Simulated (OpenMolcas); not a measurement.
# AlH2O (SMILES [O][AlH2]): a chain of runs, part 3 of 4

OpenMolcas 26.06. Earlier steps stand in the parts before.

## (5) The energy along one coordinate at SC-NEVPT2(3,3)/ANO-RCC-VDZP (DKH2, pt2 variant SC-NEVPT2) (run 4)

The input, step4.inp:

```
* AlH2O NEVPT2
>>> COPY $CurrDir/step2.RasOrb $Project.RasOrb
>>> ForEach K in (1, 2, 3, 4, 5, 6, 7, 8, 9)

&GATEWAY
  Coord
  $CurrDir/point$K.xyz
  Basis
  ANO-RCC-VDZP
  Group
  NoSym

&SEWARD

&RASSCF
  FileOrb
  $Project.RasOrb
  Spin
  2
  Nactel
  3 0 0
  Inactive
  10
  Ras2
  3
  OrbListing
  Nothing

&CASPT2
  SC-NEVPT2
  Frozen
  6
>>> EndDo
```

The run is started by

```
export MOLCAS_MEM=1860
pymolcas step4.inp > step4.log
```

Output:

```text
--- Start Module: gateway ---

                                              &GATEWAY

                       available to each process: 1.9 GB of memory, 1 thread

++    Symmetry information:
      ---------------------

                    Character Table for C1

                             E
                    a        1  x, y, xy, Rz, z, xz, Ry, yz, Rx, I
--

++    Basis set information:
      ----------------------

      Basis set label: O.ANO-RCC...3S2P1D.

      Electronic valence basis set:
      ------------------
      Associated Effective Charge   8.000000 au
      Associated Actual Charge      8.000000 au
      Nuclear Model: Point charge

      Shell  nPrim  nBasis  Cartesian Spherical Contaminant
         s      14       3        X
         p       9       2        X
         d       4       1                 X

      Basis set label: AL.ANO-RCC...4S3P1D.

      Electronic valence basis set:
      ------------------
      Associated Effective Charge  13.000000 au
      Associated Actual Charge     13.000000 au
      Nuclear Model: Point charge

      Shell  nPrim  nBasis  Cartesian Spherical Contaminant
         s      17       4        X
         p      12       3        X
         d       5       1                 X

      Basis set label: H.ANO-RCC...2S1P.

      Electronic valence basis set:
      ------------------
      Associated Effective Charge   1.000000 au
      Associated Actual Charge      1.000000 au
      Nuclear Model: Point charge

      Shell  nPrim  nBasis  Cartesian Spherical Contaminant
         s       8       2        X
         p       4       1        X
--

++    Molecular structure info:
      -------------------------

                    ************************************************
                    **** Cartesian Coordinates / bohr, angstrom ****
                    ************************************************

     Center  Label                x              y              z                     x              y              z
        1      O1               0.108625      -1.451085       2.368878              0.057482      -0.767881       1.253556
        2      AL2              0.021354       0.056503      -0.151934              0.011300       0.029900      -0.080400
        3      H3              -2.172429      -0.681813      -2.033345             -1.149600      -0.360800      -1.076000
        4      H4               2.137469       2.129343      -0.501344              1.131100       1.126800      -0.265300

                    ***************************************
                    *    InterNuclear Distances / bohr    *
                    ***************************************

               1 O1            2 AL2           3 H3            4 H4
    1 O1       0.000000
    2 AL2      2.938525        0.000000
    3 H3       5.017425        2.982868        0.000000
    4 H4       5.017355        2.982734        5.368878        0.000000

                    *******************************************
                    *    InterNuclear Distances / angstrom    *
                    *******************************************

               1 O1            2 AL2           3 H3            4 H4
    1 O1       0.000000
    2 AL2      1.555000        0.000000
    3 H3       2.655107        1.578466        0.000000
    4 H4       2.655070        1.578395        2.841088        0.000000

                    **************************************
                    *    Valence Bond Angles / degree    *
                    **************************************
                          Atom centers                 Phi
                      1 O1       2 AL2      3 H3       115.84
                      1 O1       2 AL2      4 H4       115.85
                      3 H3       2 AL2      4 H4       128.31
--

            Nuclear Potential Energy             47.48371673 au

--- Stop Module: gateway /rc=_RC_ALL_IS_WELL_ ---

--- Start Module: seward ---

                                              &SEWARD

                       available to each process: 1.9 GB of memory, 1 thread

               SEWARD will generate:
                  Multipole Moment integrals up to order  2
                  Kinetic Energy integrals
                  Nuclear Attraction integrals (point charge)
                  One-Electron Hamiltonian integrals
                  Velocity integrals
                  Relativistic Douglas-Kroll-Hess integrals:
                    - Parametrization         : EXP
                    - DKH order of Hamiltonian: 2
                    - DKH order of Properties : 0
                         - multipole moment operators
                         - electric potential operators
                         - contact operators
                  Orbital angular momentum around (  0.0506  -0.4496   0.6943 )
                  Velocity quadrupole around (  0.0506  -0.4496   0.6943 )
                  Atomic mean-field integrals
                  Two-Electron Repulsion integrals

                   Integrals are discarded if absolute value <: 1.00E-14
                   Integral cutoff threshold is set to       <: 1.00E-16

            Nuclear Potential Energy             47.48371673 au

      Basis set specifications :
      Symmetry species         a
      Basis functions           42

--- Stop Module: seward /rc=_RC_ALL_IS_WELL_ ---
--- Module seward spent 2 seconds ---

--- Start Module: rasscf ---

                                              &RASSCF

                       available to each process: 1.9 GB of memory, 1 thread

      Header of the ONEINT file:
      --------------------------

      OrdInt status: non-squared

[... 77 lines left out ...]
                                         RASSCF iterations: Energy and convergence statistics
[... 22 lines left out ...]
      conf/sym  111     Coeff  Weight
[... 24 lines left out ...]
      Final state energy(ies):
[... 100 lines left out ...]
      Spin density orbitals for root   1 are written to the SPDORB.1 file
[... 93 lines left out ...]
      Reference energy:        -318.4275271364
[... 16 lines left out ...]
      Total energy:            -318.6253886088
[... 260 lines left out ...]
      Convergence after 14 iterations
[... 16 lines left out ...]
      Natural orbitals and occupation numbers for root  1
[... 23 lines left out ...]
::    RASSCF root number  1 Total energy:   -318.45321257
[... 109 lines left out ...]
 ###    WARNING: User changed nr of frozen orbitals.                         ###
[... 84 lines left out ...]
      Total energy:            -318.6526269008
[... 15 lines left out ...]
      Reference weight:           0.93646
[... 266 lines left out ...]
      Note: transformation to natural orbitals
[... 12 lines left out ...]
      *                                                    Final results                                                     *
[... 20 lines left out ...]
      Von Neumann Entropy (Root   1) =  0.59123
[... 154 lines left out ...]
      Imaginary shift                            0.00
[... 40 lines left out ...]
      Reference weight:           0.93332
[... 27 lines left out ...]
::    SC-NEVPT2 Root  1     Total energy:   -318.64808509
[... 255 lines left out ...]
      printout of CI-coefficients larger than  0.05 for root  1
[... 13 lines left out ...]
++    Final optimization conditions:
[... 46 lines left out ...]
      Dipole Moment (debye):
[... 143 lines left out ...]
 Compute H0 matrices for state    1
[... 29 lines left out ...]
  FINAL SC-NEVPT2 RESULT:
[... 187 lines left out ...]
      Nuclear repulsion energy =   33.29539581
[... 89 lines left out ...]
      energy=    -318.383601
[... 17 lines left out ...]
      RASSCF energy for state  1                   -318.38360146
[... 110 lines left out ...]
      Natural orbitals for root   1 are written to the RASORB.1 file
[... 92 lines left out ...]
  FINAL PC-NEVPT2 RESULT:
[... 15 lines left out ...]
      Reference energy:        -318.3836014629
[... 253 lines left out ...]
                                         RASSCF iterations: Energy and convergence statistics
[... 22 lines left out ...]
      conf/sym  111     Coeff  Weight
[... 26 lines left out ...]
      Final state energy(ies):
[... 99 lines left out ...]
      Spin density orbitals for root   1 are written to the SPDORB.1 file
[... 93 lines left out ...]
      Reference energy:        -318.3502255560
[... 16 lines left out ...]
      Total energy:            -318.5304392900
[... 260 lines left out ...]
      Convergence after 12 iterations
[... 18 lines left out ...]
      Natural orbitals and occupation numbers for root  1
[... 23 lines left out ...]
::    RASSCF root number  1 Total energy:   -318.33387519
[... 108 lines left out ...]
 ###    WARNING: User changed nr of frozen orbitals.                         ###
[... 84 lines left out ...]
      Total energy:            -318.5023782879
[... 15 lines left out ...]
      Reference weight:           0.94292
[... 266 lines left out ...]
      Note: transformation to natural orbitals
[... 14 lines left out ...]
      *                                                    Final results                                                     *
[... 20 lines left out ...]
      Von Neumann Entropy (Root   1) =  1.48284
[... 153 lines left out ...]
      Imaginary shift                            0.00
[... 40 lines left out ...]
      Reference weight:           0.94480
[... 27 lines left out ...]
::    SC-NEVPT2 Root  1     Total energy:   -318.49226408
[... 255 lines left out ...]
      printout of CI-coefficients larger than  0.05 for root  1
[... 14 lines left out ...]
++    Final optimization conditions:
[... 46 lines left out ...]
      Dipole Moment (debye):
[... 6 lines left out ...]
      In traceless form (debye*angstrom)
                  XX= -7.2925E-02              XY= -3.1277E+00              XZ= -1.9420E+00              YY=  9.4404E-01
                  YZ=  1.9236E+00              ZZ= -8.7111E-01
--

      Mulliken spin population analysis for root number:  1
      ---------------------------------------------------

++    Molecular charges:
      ------------------

      Mulliken spin population per centre
      ---------------------------

                O1      AL2     H3      H4
      Total    1.3331 -0.3165 -0.0083 -0.0083

      Total electronic spin=    1.000000
--

      LoProp population analysis for root number:  1
      -----------------------------------------------

++    LoProp analysis:
      ----------------

++    Static properties:
      ------------------

      LoProp Charges per center

                   O1       AL2      H3       H4
      Nuclear      8.0000  13.0000   1.0000   1.0000
      Electronic  -8.0009 -12.6934  -1.1529  -1.1529

      Total       -0.0009   0.3066  -0.1529  -0.1529
--

      Natural Bond Order analysis for root number:  1

++    Natural Bond Order analysis
      ---------------------------
      Based on LoProp computed density
      -------------------------------------------------------------------------------------
      Atom A       Atom B       Bond Order
      -------------------------------------------------------------------------------------
      NBO located      1.000 non-bonded electrons on atom O1
      NBO located      1.000 non-bonded electrons on atom O1
      NBO located      1.007 non-bonded electrons on atom AL2
      NBO located      1.000 non-bonded electrons on atom AL2
      NBO located      1.000 non-bonded electrons on atom AL2
      NBO located      1.000 non-bonded electrons on atom AL2
      NBO located      1.001 non-bonded electrons on atom AL2
      The remaining    5.318 electrons are to be considered as diffuse
--

--

      Average orbitals are written to the RASORB file
      Natural orbitals for root   1 are written to the RASORB.1 file
      Spin density orbitals for root   1 are written to the SPDORB.1 file

--- Stop Module: rasscf /rc=_RC_ALL_IS_WELL_ ---
--- Module rasscf spent 1 second ---

--- Start Module: caspt2 ---

                                              &CASPT2

                       available to each process: 1.9 GB of memory, 1 thread

 ###############################################################################
 ###    WARNING: User changed nr of frozen orbitals.                         ###
 ###############################################################################

++    Wave function specifications:
      -----------------------------

      Number of closed shell electrons           8
      Number of electrons in active shells       3
      Max number of holes in RAS1 space          0
      Max number of electrons in RAS3 space      0
      Number of inactive orbitals                4
      Number of active orbitals                  3
      Number of secondary orbitals              29
      Spin quantum number                      0.5
      State symmetry                             1
      Number of CSFs                             8
      Number of CASSCF root(s) available         1
      NEVPT2 state passed to geometry opt.       1
      A file JOBMIX will be created
      This is a CASSCF or RASSCF reference function
--

++    Orbital specifications:
      -----------------------

      Symmetry species                           1
                                                 a
      Frozen orbitals                            6
      Inactive orbitals                          4
      Active orbitals                            3
      Secondary orbitals                        29
      Deleted orbitals                           0
      Number of basis functions                 42
--

++    NEVPT2 specifications:
      ----------------------

      Type of calculation                        SS-NEVPT2
      Internal contraction for energies          partially and strongly contracted
                                                 (PC-NEVPT2 and SC-NEVPT2)
      Denominator threshold for SC-NEVPT2        1.00E-09
      Fock operator                              state-specific
      0th-order Hamiltonian                      DYALL
      IPEA shift                                 0.00
      Real shift                                 0.00
      Imaginary shift                            0.00
      The input orbitals will be transformed to quasi-canonical
--

--------------------------------------------------------------------------------
 Estimated memory requirements:
  POLY3 :                   250248
  RHS:                      263038
  SIGMA :                   270880
  PRPCTL:                        0
 Available workspace:    232489796

++ NEVPT2 computation for group   1

********************************************************************************
 Multi-State initialization phase begins for group   1
--------------------------------------------------------------------------------
********************************************************************************
 Compute H0 matrices for state    1
--------------------------------------------------------------------------------
--------------------------------------------------------------------------------
 H0 matrices have been computed.

********************************************************************************
  NEVPT2 EQUATION SOLUTION
--------------------------------------------------------------------------------

  Total nr of NEVPT2 parameters:
   Before reduction:       25155
   After  reduction:       22994

 Variance of |WF0>:       0.5536867805
-----------------------------------------------------------------------------------------------------------------------------

  FINAL PC-NEVPT2 RESULT:

      Reference energy:        -318.3276378722
      E2 (Non-variational):      -0.1623101879
      E2 (Variational):          -0.1623101879
      Total energy:            -318.4899480601
      Residual norm:              0.0000000000
      Reference weight:           0.94526

      Contributions to the PC-NEVPT2 correlation energy
      Active & Virtual Only:         -0.0050013821
      One Inactive Excited:          -0.0699462853
      Two Inactive Excited:          -0.0873625205

  FINAL SC-NEVPT2 RESULT:

      Reference energy:        -318.3276378722
      E2 (Non-variational):      -0.1623018025
      E2 (Variational):          -0.1623018025
      Total energy:            -318.4899396747
      Residual norm:              0.0000000000
      Reference weight:           0.94528

      Contributions to the SC-NEVPT2 correlation energy
      Active & Virtual only:         -0.0049992966
      One Inactive Excited:          -0.0699399960
      Two Inactive Excited:          -0.0873625099

   (Skip denominator check etc. with SC-NEVPT2 wavefunction)

   (Skipping property calculation,
    use PROP keyword to activate)
--

  Total SC-NEVPT2 energies:
::    SC-NEVPT2 Root  1     Total energy:   -318.48993967

  A NEW JOBIPH FILE NAMED 'JOBMIX' IS PREPARED.
********************************************************************************
--- Stop Module: caspt2 /rc=_RC_ALL_IS_WELL_ ---

>>> END FOREACH

.##################.
.# Happy landing! #.
.##################.

    Timing: Wall=42.07 User=35.79 System=6.15
```

It took 43 s on 1 thread of Intel Xeon Platinum 8259CL at 2.50GHz (Skylake/Cascade Lake), shared host; peak memory 0.38 GiB.

The scan, from its lowest point:

```tsv
Al2–O1 (Å)	energy (kJ/mol)
1.555	69.4
1.727	0.0
1.900	9.8
2.159	79.9
2.505	196.4
2.936	318.7
3.455	393.1
4.146	418.9
5.182	425.0
```

(Part 3 of 4 ends here.)
